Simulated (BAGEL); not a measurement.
# [BPH5]− (SMILES [BH3-]P) at CASCI(4 orbitals)/6-311G(d,p) (DKH2, density fitting with qzvpp-jkfit, 4 roots)

What is the energy difference between two shapes of [BPH5]− at CASCI(4 orbitals)/6-311G** (DKH2, density fitting with qzvpp-jkfit, 4 roots)? 

The results are computed with BAGEL 1.2.2.

5 further runs of the same task are left out: 1 that didn't finish, 4 set aside as unsound or not needed.

### 1 The structure to begin with

The species is [BPH5]− (7 atoms), meant as a singlet with charge -1. SMILES: `[BH3-]P`. The coordinates come from a GFN2-xTB relaxation.

Bond lengths: B1–P2 1.992 Å, B1–H3 1.212 Å, B1–H4 1.212 Å, B1–H5 1.210 Å, P2–H6 1.385 Å, P2–H7 1.385 Å. Angles: B1–P2–H6 99.5°, B1–P2–H7 99.7°, P2–B1–H3 106.1°, P2–B1–H4 106.1°, P2–B1–H5 108.9°, H6–P2–H7 90.6°, H3–B1–H4 110.9°, H3–B1–H5 112.3°, H4–B1–H5 112.2°.

### 2 A single-point energy at CASCI(4 orbitals)/6-311G(d,p) (DKH2, density fitting with qzvpp-jkfit, 4 roots)

Input file input.json:

```json
{ "bagel": [

{
  "title": "molecule",
  "basis": "6-311gss.json",
  "df_basis": "qzvpp-jkfit",
  "dkh": true,
  "finite_nucleus": true,
  "geometry": [
    { "atom": "B", "xyz": [    -0.95642819,    -0.98246861,    -0.68755795 ] },
    { "atom": "P", "xyz": [     1.31804618,     0.56727689,     1.88090110 ] },
    { "atom": "H", "xyz": [    -2.99400648,    -1.21741826,     0.32960603 ] },
    { "atom": "H", "xyz": [    -0.05170291,    -3.02573498,    -1.18550079 ] },
    { "atom": "H", "xyz": [    -1.05356011,     0.38843320,    -2.51399715 ] },
    { "atom": "H", "xyz": [     0.41405789,     3.02265473,     1.83511304 ] },
    { "atom": "H", "xyz": [     3.32357472,     1.24727593,     0.34145461 ] }
  ]
},

{ "title": "hf", "charge": -1 },

{ "title": "fci", "nstate": 4, "charge": -1, "ncore": 11, "norb": 4 }

]}
```

The basis set 6-311G** is read from a file made from the Basis Set Exchange's data (not shown).

Launch:

```bash
BAGEL_NUM_THREADS=1 BAGEL input.json > input.out
```

Output:

```text
* using 1 threads per process

  ===============================================================
  ===============================================================

  *** Geometry ***

  { "atom" : "B", "xyz" : [     -0.956428,     -0.982469,     -0.687558 ] },
  { "atom" : "P", "xyz" : [      1.318046,      0.567277,      1.880901 ] },
  { "atom" : "H", "xyz" : [     -2.994006,     -1.217418,      0.329606 ] },
  { "atom" : "H", "xyz" : [     -0.051703,     -3.025735,     -1.185501 ] },
  { "atom" : "H", "xyz" : [     -1.053560,      0.388433,     -2.513997 ] },
  { "atom" : "H", "xyz" : [      0.414058,      3.022655,      1.835113 ] },
  { "atom" : "H", "xyz" : [      3.323575,      1.247276,      0.341455 ] },

  Number of auxiliary basis functions:      293

[... 21 lines left out ...]
    * SCF iteration converged.
[... 1 line left out ...]
    * Permanent dipole moment:
[... 22 lines left out ...]
 Space is made up of 4 determinants.
  o forming links

     guess   0:   closed 11..                 open ....
     guess   1:   closed 1...                 open .1.1
     guess   2:   closed 1...                 open .11.
     guess   3:   closed .1..                 open 1.1.

  === FCI iteration ===

      0  0      -367.47658283     4.42e-03      0.01
      0  1      -367.22894852     4.30e-03      0.00
      0  2      -367.21563160     3.74e-03      0.00
[... 20 lines of this table left out ...]
      4  3 *    -367.15084401     9.41e-16      0.00

     * ci vector, state   0, <S^2> = -0.0000
       22..    -0.9991511683

     * ci vector, state   1, <S^2> = 0.0000
       2a.b     0.7006326525
       2b.a     0.7006326525
       a2.b     0.0805133991
       b2.a     0.0805133991

     * ci vector, state   2, <S^2> = 0.0000
       2ba.    -0.7054530701
       2ab.    -0.7054530701

     * ci vector, state   3, <S^2> = -0.0000
       a2b.    -0.7052821882
       b2a.    -0.7052821882

    * METHOD: FCI                                  0.03

  ===============================================================
```

It took 0.69 s on 1 thread of Arm Neoverse V2, shared host; peak memory 0.079 GiB.

The roots found:

```csv
excited state,energy (eV)
1,6.696
2,7.098
3,8.893
```

### 3 The distorted shape, same level

Input file input.json:

```json
{ "bagel": [

{
  "title": "molecule",
  "basis": "6-311gss.json",
  "df_basis": "qzvpp-jkfit",
  "dkh": true,
  "finite_nucleus": true,
  "geometry": [
    { "atom": "B", "xyz": [    -0.97393839,    -1.01632117,    -0.76891255 ] },
    { "atom": "P", "xyz": [     1.40003950,     0.47379213,     1.97075191 ] },
    { "atom": "H", "xyz": [    -2.89645126,    -1.19239451,     0.37443033 ] },
    { "atom": "H", "xyz": [    -0.07232549,    -3.03690327,    -1.23869091 ] },
    { "atom": "H", "xyz": [    -1.05037592,     0.32921675,    -2.45294577 ] },
    { "atom": "H", "xyz": [     0.36336977,     2.97070805,     1.80456373 ] },
    { "atom": "H", "xyz": [     3.31430939,     1.34446455,     0.35320115 ] }
  ]
},

{ "title": "hf", "charge": -1 },

{ "title": "fci", "nstate": 4, "charge": -1, "ncore": 11, "norb": 4 }

]}
```

The basis set 6-311G** is read from a file made from the Basis Set Exchange's data (not shown).

Launch:

```bash
BAGEL_NUM_THREADS=1 BAGEL input.json > input.out
```

Output:

```text
* using 1 threads per process

  ===============================================================
  ===============================================================

  *** Geometry ***

  { "atom" : "B", "xyz" : [     -0.973938,     -1.016321,     -0.768913 ] },
  { "atom" : "P", "xyz" : [      1.400040,      0.473792,      1.970752 ] },
  { "atom" : "H", "xyz" : [     -2.896451,     -1.192395,      0.374430 ] },
  { "atom" : "H", "xyz" : [     -0.072325,     -3.036903,     -1.238691 ] },
  { "atom" : "H", "xyz" : [     -1.050376,      0.329217,     -2.452946 ] },
  { "atom" : "H", "xyz" : [      0.363370,      2.970708,      1.804564 ] },
  { "atom" : "H", "xyz" : [      3.314309,      1.344465,      0.353201 ] },

  Number of auxiliary basis functions:      293

[... 21 lines left out ...]
    * SCF iteration converged.
[... 1 line left out ...]
    * Permanent dipole moment:
[... 25 lines left out ...]
     guess   0:   closed 11..                 open ....
     guess   1:   closed 1...                 open .11.
     guess   2:   closed 1...                 open .1.1
     guess   3:   closed .1..                 open 1.1.

  === FCI iteration ===

      0  0      -367.47154381     4.83e-03      0.00
      0  1      -367.23785948     4.07e-03      0.00
      0  2      -367.21595701     4.51e-03      0.00
[... 20 lines of this table left out ...]
      4  3 *    -367.15546565     1.09e-14      0.00

     * ci vector, state   0, <S^2> = -0.0000
       22..     0.9990045394

     * ci vector, state   1, <S^2> = 0.0000
       2ba.    -0.5729312625
       2ab.    -0.5729312625
       2b.a     0.4097730355
       2a.b     0.4097730355

     * ci vector, state   2, <S^2> = -0.0000
       2b.a     0.5732893270
       2a.b     0.5732893270
       2ab.     0.4114541425
       2ba.     0.4114541425

     * ci vector, state   3, <S^2> = 0.0000
       a2b.    -0.6364163047
       b2a.    -0.6364163047
       b2.a    -0.3051026378
       a2.b    -0.3051026378

    * METHOD: FCI                                  0.02

  ===============================================================
```

It took 0.7 s on 1 thread of Arm Neoverse V2, shared host; peak memory 0.079 GiB.

The roots found:

```csv
excited state,energy (eV)
1,6.349
2,6.949
3,8.636
```

### 4 Results

Level: CASCI(4 orbitals)/6-311G** (DKH2, density fitting with qzvpp-jkfit, 4 roots), 11 inactive orbitals.

| quantity | value |
| --- | --- |
| first shape: energy of the lowest of 4 roots | -367.47767 Eh |
| first shape: lowest excitation energy | 6.70 eV |
| distorted shape: energy of the lowest of 4 roots | -367.47283 Eh |
| distorted shape: lowest excitation energy | 6.35 eV |
| energy change with the atoms displaced | 0.132 eV |

In words: With the atoms displaced the energy rises by 0.13 eV (12.7 kJ/mol). The first shape isn't relaxed at this level, so the change isn't measured from a minimum. For an anion, states without diffuse functions may be basis-held continuum.
